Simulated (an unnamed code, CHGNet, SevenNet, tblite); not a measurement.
## Ladder of methods for the cohesive energy of rutile MgF2

Reference value: 4.96 ± 0.03 eV/atom (worked out here from tabulated enthalpies at 298 K, copied from a table, unchecked, brought to a static lattice with a Debye model, atoms in their spin–orbit ground levels; inputs from the CRC Handbook).

```csv
level (code),value (eV/atom),cell (Å³/atom),error (eV/atom)
GFN1-xTB (tblite),3.53,10.62,-1.43
CHGNet 0.3.0,4.85,11.30,-0.11
CHGNet-r²SCAN,5.27,10.80,+0.31
SevenNet-l3i5,4.19,11.29,-0.77
LDA (unnamed code),5.51,10.42,+0.55
PBE (unnamed code),4.79,11.38,-0.17
PBEsol (unnamed code),5.02,10.98,+0.06
r²SCAN (unnamed code),4.99,10.84,+0.03
HSE06 (unnamed code),4.72,10.96,-0.24
```

Leaving aside GFN1-xTB (doubt noted below), CHGNet 0.3.0 (doubt noted below), CHGNet-r²SCAN (doubt noted below), SevenNet-l3i5 (doubt noted below): Once the reference is moved by up to 0.20 eV/atom (a margin picked here for doubts on the reference and the settings) and values within 0.03 eV/atom count as equal, the nearest can be r²SCAN (+0.03 eV/atom), PBEsol (+0.06 eV/atom), PBE (-0.17 eV/atom) or HSE06 (-0.24 eV/atom).

Free atoms are spin-polarised, in the lowest state found; at levels without +SOC their spin–orbit coupling is left out.  GFN1-xTB: the free atoms are run in the same model without spin. GFN1-xTB: the method was fitted mainly to molecules. GFN1-xTB: the run uses a supercell at the zone centre in place of a k mesh. CHGNet 0.3.0, CHGNet-r²SCAN, SevenNet-l3i5: free atoms can lie outside what these potentials were trained on. CHGNet 0.3.0: the energies of CHGNet 0.3.0 can hold anion corrections fitted to measured formation enthalpies. Each level is taken at its own relaxed cell. Cutoffs and k meshes differ between the levels. The unnamed code's density-functional and Hartree–Fock values are scalar-relativistic unless marked +SOC, with PAW data made under PBE.

Machine-learned potentials (CHGNet 0.3.0, CHGNet-r²SCAN, SevenNet-l3i5) are trained on DFT data: a solid inside that data is no test of them.

Differences are worked out from the printed values.

The unnamed code is a first-principles code.
